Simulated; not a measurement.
Species: sum formula H2SiO2Cl2, charge 0, multiplicity 1. 
Geometry from a B3LYP-D3(BJ)/def2-TZVP optimisation:
SMILES: O[Si](O)(Cl)Cl
```xyz
7

Si     0.3365     0.0750    -0.0932
Cl    -0.4038    -0.2838     1.7900
Cl    -1.1959    -0.1068    -1.4220
O      1.0056     1.5567    -0.1249
O      1.4524    -1.0180    -0.5192
H      0.5241     2.2945     0.2587
H      2.2954    -1.0141    -0.0566
```


Quantity: enthalpy of formation at 298 K (from the atomisation energy, B3LYP-D3(BJ)/def2-TZVP harmonic zero-point and thermal terms from the program, and the atoms' enthalpies of formation in the G2/97 table, which holds older values for B and Si; no spin-orbit terms, and no core term in the frozen-core levels), in kcal/mol. Correlated levels leave the core frozen unless marked. UHF or UKS for open shells. Spin-orbit coupling is left out. Non-relativistic. The coupled-cluster limit lacks core correlation, which all-electron functionals hold. CBS marks a two-point X^-3 extrapolation of the correlation energy; Hartree-Fock from the larger set.

| level | program | enthalpy of formation at 298 K (kcal/mol) |
|---|---|---|
| HF/aug-cc-pV(D+d)Z | unnamed code | -35.7 |
| BLYP/def2-TZVPD | unnamed code | -218.2 |
| r2SCAN/def2-TZVPD | unnamed code | -240.1 |
| r2SCAN0/def2-TZVPD | unnamed code | -224.4 |

Problem. Estimate the value at CCSD(T)/CBS(cc-pV(T+d)Z,cc-pV(Q+d)Z) as computed with an electronic-structure code.

Solution. -245.4 kcal/mol, so r2SCAN0/def2-TZVPD differs from it by 21.0 kcal/mol.
